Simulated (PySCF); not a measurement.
# C₄H₇F: runs on many settings, part 2 of 2

PySCF 2.14.0. Atoms count from 0.

### Step 6. Indirect couplings: PBE0/cc-pVTZ

The job: settings as JSON, then the geometry in Å.

```
{"job": {"kind": "j", "xc": "PBE0", "basis": "cc-pVTZ", "scf": {"guess": "vsap"}}, "charge": 0, "multiplicity": 1}
C      1.373622     0.387304    -0.434930
C      0.153536    -0.434962    -0.122626
F      0.365848    -1.767724    -0.398617
C     -1.235589     0.060429    -0.359702
C     -0.733592    -0.151196     1.045746
H      1.630412     0.288767    -1.488166
H      1.183811     1.432611    -0.211160
H      2.218449     0.042977     0.158988
H     -1.959960    -0.641928    -0.741108
H     -1.360268     1.067927    -0.723986
H     -1.125572    -0.994299     1.593058
H     -0.509501     0.709406     1.656476
```

Level: PBE0/cc-pVTZ indirect spin-spin coupling, non-relativistic, gas phase.

The program printed:

```text
final grid: 94040 points
cycle   1  E = -253.7453856446  dE =  1.245e+00  |g| = 3.019e+00  |ddm| = 1.431e+01
cycle   2  E = -251.3705771773  dE =  2.375e+00  |g| = 5.086e+00  |ddm| = 1.536e+01
cycle   3  E = -256.0092457269  dE = -4.639e+00  |g| = 1.098e+00  |ddm| = 6.615e+00
cycle   4  E = -256.2022382431  dE = -1.930e-01  |g| = 6.171e-01  |ddm| = 2.206e+00
cycle   5  E = -256.2546496361  dE = -5.241e-02  |g| = 5.238e-02  |ddm| = 6.958e-01
cycle   6  E = -256.2549603613  dE = -3.107e-04  |g| = 3.374e-02  |ddm| = 1.219e-01
cycle   7  E = -256.2551991294  dE = -2.388e-04  |g| = 4.225e-03  |ddm| = 5.823e-02
cycle   8  E = -256.2552029509  dE = -3.822e-06  |g| = 1.565e-03  |ddm| = 8.024e-03
cycle   9  E = -256.2552035074  dE = -5.564e-07  |g| = 2.582e-04  |ddm| = 2.667e-03
cycle  10  E = -256.2552035229  dE = -1.553e-08  |g| = 4.722e-05  |ddm| = 5.263e-04
cycle  11  E = -256.2552035235  dE = -5.472e-10  |g| = 9.787e-06  |ddm| = 1.019e-04
converged SCF energy = -256.2552035235

Indirect spin-spin couplings (Hz)
  i      j    bonds     total        FC       PSO       DSO        SD
  0 C    1 C    1     43.348    44.026    -0.955     0.277         -
  0 C    2 F    2     18.350    21.067    -2.910    -0.085     0.277
  0 C    3 C    2      0.888     1.070    -0.155    -0.026         -
  0 C    4 C    2      0.882     1.063    -0.155    -0.026         -
  0 C    5 H    1    111.293   109.346     1.245     0.701         -
  0 C    6 H    1    109.218   107.184     1.324     0.709         -
  0 C    7 H    1    111.343   109.397     1.245     0.701         -
  0 C    8 H    3      0.561     0.668     0.339    -0.446         -
  0 C    9 H    3      2.984     2.967     0.004     0.012         -
  0 C   10 H    3      0.559     0.666     0.339    -0.446         -
  0 C   11 H    3      2.982     2.966     0.004     0.012         -
  1 C    2 F    1   -260.679  -299.811    20.982     0.996    17.154
  1 C    3 C    1     13.987    15.220    -1.503     0.270         -
  1 C    4 C    1     13.877    15.109    -1.501     0.270         -
  1 C    5 H    2     -7.406    -7.284    -0.170     0.049         -
  1 C    6 H    2     -1.018    -1.087     0.009     0.060         -
  1 C    7 H    2     -7.397    -7.274    -0.170     0.048         -
  1 C    8 H    2     -3.909    -3.866     0.114    -0.158         -
  1 C    9 H    2     -0.509    -0.571     0.194    -0.131         -
  1 C   10 H    2     -3.906    -3.863     0.114    -0.157         -
  1 C   11 H    2     -0.521    -0.584     0.193    -0.131         -
  2 F    3 C    2      4.869     6.630    -0.706    -0.135    -0.920
  2 F    4 C    2      4.891     6.653    -0.704    -0.135    -0.923
  2 F    5 H    3      1.949     1.557     1.086    -0.235    -0.459
  2 F    6 H    3     35.700    37.159     0.735    -2.097    -0.098
  2 F    7 H    3      1.883     1.490     1.087    -0.238    -0.455
  2 F    8 H    3     14.458    14.390     1.090     0.030    -1.052
  2 F    9 H    3      3.919     4.578     1.538    -1.998    -0.199
  2 F   10 H    3     14.453    14.388     1.088     0.033    -1.056
  2 F   11 H    3      3.914     4.573     1.537    -1.996    -0.199
  3 C    4 C    1      7.548     7.596    -0.239     0.191         -
  3 C    5 H    3      1.199     1.288     0.071    -0.160         -
  3 C    6 H    3      0.724     0.671     0.031     0.023         -
  3 C    7 H    3      6.663     6.812     0.330    -0.480         -
  3 C    8 H    1    141.957   140.161     0.921     0.875         -
  3 C    9 H    1    138.243   136.360     1.022     0.861         -
  3 C   10 H    2     -2.465    -2.612     0.457    -0.309         -
  3 C   11 H    2     -2.911    -3.098     0.522    -0.334         -
  4 C    5 H    3      6.661     6.810     0.330    -0.480         -
  4 C    6 H    3      0.719     0.665     0.032     0.022         -
  4 C    7 H    3      1.210     1.299     0.070    -0.159         -
  4 C    8 H    2     -2.474    -2.622     0.458    -0.310         -
  4 C    9 H    2     -2.920    -3.108     0.522    -0.334         -
  4 C   10 H    1    142.033   140.237     0.921     0.874         -
  4 C   11 H    1    138.385   136.503     1.022     0.860         -
  5 H    6 H    2    -12.475   -12.412     2.518    -2.582         -
  5 H    7 H    2    -11.452   -11.408     2.471    -2.515         -
  5 H    8 H    4     -0.547    -0.369     0.938    -1.116         -
  5 H   10 H    4      1.430     1.743     1.674    -1.986         -
  5 H   11 H    4     -0.551    -0.297     1.369    -1.623         -
  6 H    7 H    2    -12.462   -12.398     2.518    -2.582         -
  6 H    8 H    4      0.191     0.441     1.447    -1.697         -
  6 H    9 H    4      0.419     0.223    -1.012     1.208         -
  6 H   10 H    4      0.190     0.440     1.448    -1.698         -
  6 H   11 H    4      0.424     0.228    -1.008     1.203         -
  7 H    8 H    4      1.430     1.743     1.674    -1.987         -
  7 H    9 H    4     -0.556    -0.302     1.368    -1.622         -
  7 H   10 H    4     -0.546    -0.368     0.937    -1.115         -
  8 H    9 H    2     -7.442    -7.344     2.852    -2.950         -
  8 H   10 H    3     10.595    10.524     0.323    -0.253         -
  8 H   11 H    3      6.528     6.885     2.420    -2.777         -
  9 H   10 H    3      6.539     6.896     2.420    -2.777         -
  9 H   11 H    3      9.547     9.504     0.469    -0.427         -
 10 H   11 H    2     -7.403    -7.304     2.852    -2.950         -
```

Wall time 28 s (1 thread of Arm Neoverse V1, shared host); peak memory 0.82 GiB.

The basis is not made for couplings: without tight functions at the nuclei these values are rough.

In short: J(C1,F2) -260.7 Hz, J(C3,H8) 142.0 Hz, J(C3,H9) 138.3 Hz (means over like pairs).

### Step 7. Comparing the runs: spin-spin couplings

Couplings (Hz), each a mean over the pairs like the one named, with basis size and wall time:

```
          run   C1–F2  C3–H8  C3–H9  C0–H5  C0–C1  C0–F2  C1–C3  functions   time
PBE0/6-311G**  -266.3  148.9  145.5  117.2   50.3   18.9   18.0        132  9.8 s
 PBE0/cc-pVTZ  -260.7  142.0  138.3  110.6   43.3   18.4   13.9        248   28 s
```

### Step 8. Outcome

The summary covers parts 1 to 2.

| quantity | value |
| --- | --- |
| 13C shifts against TMS (PBE0/pcSseg-1, means over atoms taken as alike) | 77.3, 23.6, 13.6 ppm |
| 1H shifts against TMS (PBE0/pcSseg-1, means over atoms taken as alike) | 1.60, 1.07, 0.33 ppm |
| 19F shifts against CFCl3 (PBE0/pcSseg-1) | -203.9 ppm |
| lowest singlet (PBE0/def2-SVPD) | 7.52 eV (165 nm), f = 0.021 |
| lowest triplet | 7.36 eV |
| largest coupling of the table (PBE0/6-311G**) | 1J(C,F) C1–F2, -266.3 Hz |
| range of J(C1,F2), mean over like pairs | -266.3 to -260.7 Hz |
| property runs in this session | 5, of which 1 failed and 0 gave unsound results |

Single values in the summary come from the first run of each kind that ended normally (PBE0/pcSseg-1; PBE0/def2-SVPD; PBE0/6-311G**), which need not be the best level. C1 (three-membered-ring carbon bearing a halogen) lies farthest downfield among carbon, at 77.3 ppm; deshielded by the electronegative neighbour. At PBE0/pcSseg-1: The widest tensor belongs to F2: span 141 ppm, with a paramagnetic part of -100 ppm. The lowest singlet, at 7.52 eV, is HOMO→LUMO 0.98 and is weak. The lowest triplet lies 0.15 eV below the lowest singlet (triplets in Tamm-Dancoff, singlets in full TDDFT). Of the pairs tabulated at PBE0/6-311G**, C1–F2 couples most strongly (-266.3 Hz; Fermi contact -303.6 Hz). Couplings across rotatable bonds belong to this one conformer; where others are populated, the observed values are averages. The coupling C1–F2, as a mean over pairs of its kind, runs from -266.3 Hz (PBE0/6-311G**) to -260.7 Hz (PBE0/cc-pVTZ). Couplings from bases without tight functions are rough.
